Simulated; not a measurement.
input.yaml

```yaml
crystal:
  periodic: [false, false, false]
  atoms:
    - { symbol: Al, position_ang: [0.0, 0.0, 0.0] }
    - { symbol: H, position_ang: [0.0, 0.0, 1.91] }
    - { symbol: Cl, position_ang: [1.9312, 0.0, -1.115] }
    - { symbol: H, position_ang: [-1.351, 0.0, -0.78] }
    - { symbol: O, position_ang: [0.4375, -1.9248, 0.6559] }
    - { symbol: H, position_ang: [-0.1954, -2.5811, 0.2213] }
    - { symbol: H, position_ang: [0.2211, -0.9726, 1.8084] }
basis:
  gaussian: { orbitals: def2-SVP }
hamiltonian:
  xc: blyp
  dispersion: d4
relax:
  f_tol: 0.15
  max_steps: 25
  restrain:
    - { distance: [0, 4], at: 1.78, k: 30.0 }
    - { distance: [6, 1], at: 0.66, k: 30.0 }
    - { distance: [0, 1], at: 2.76, k: 30.0 }
    - { distance: [6, 4], at: 2.21, k: 30.0 }
```

Run as:

```bash
$ dft run input.yaml --threads 1 --pin off --max-ram 2048MiB --backend cpu --events-out ev --progress --plain --runs-dir out
```

Hardware: 1 thread of Arm Neoverse V1, on a shared host.

Question: Roughly how long does this run take, and how much memory?

Answer: 19 s, with a peak of 0.13 GiB, for 9 ionic steps.
